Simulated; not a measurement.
Input:

Input:
```yaml
crystal:
  periodic: [false, false, false]
  atoms:
    - {symbol: C, position_ang: [-0.00903452, -0.16590223, -1.17724503]}
    - {symbol: C, position_ang: [0.00142313, 0.02613312, 0.18544107]}
    - {symbol: N, position_ang: [0.01028281, 0.18882474, 1.33990349]}
    - {symbol: H, position_ang: [0.92041918, -0.21588433, -1.72503587]}
    - {symbol: H, position_ang: [-0.94673049, -0.26727414, -1.70346476]}
basis:
  gaussian:
    orbitals: def2-SVP
hamiltonian:
  xc: {name: PBE0}
magnetization: {spin_polarized: true, initial_magnetization: 1}
```

Q: Which total energy does the run end on?

A: -131.83371 Eh (PBE0/def2-SVP). The basis has 52 functions.
